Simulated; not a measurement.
input.yaml

```yaml
crystal:
  periodic: [false, false, false]
  atoms:
    - { symbol: C, position_ang: [-0.6796, -0.0962, 1.0843] }
    - { symbol: C, position_ang: [-0.0116, 0.503, -0.1026] }
    - { symbol: O, position_ang: [1.3868, 0.4027, -0.0419] }
    - { symbol: C, position_ang: [0.8382, -0.3739, -1.0352] }
    - { symbol: Cl, position_ang: [0.9411, 0.0599, -2.7219] }
    - { symbol: H, position_ang: [-0.752, 0.6988, 1.8823] }
    - { symbol: H, position_ang: [-0.2276, -0.9604, 1.4559] }
    - { symbol: H, position_ang: [-1.7216, -0.2751, 0.7935] }
    - { symbol: H, position_ang: [-0.4274, 1.4469, -0.428] }
    - { symbol: H, position_ang: [2.29522, 0.21986, 0.30658] }
basis:
  gaussian: { orbitals: def2-SVP }
hamiltonian:
  xc: blyp
relax:
  f_tol: 0.02
  max_steps: 50
```

Run as:

```bash
$ dft run input.yaml --threads 2 --pin off --max-ram 3072MiB --backend cpu --events-out ev --progress --plain --runs-dir out
```

Hardware: 2 threads of Intel(R) Xeon(R) 6975P-C (Granite Rapids), on a shared host.

Q: Roughly how long does this run take, and how much memory?

A: 19 s, with a peak of 0.14 GiB, for 14 ionic steps.
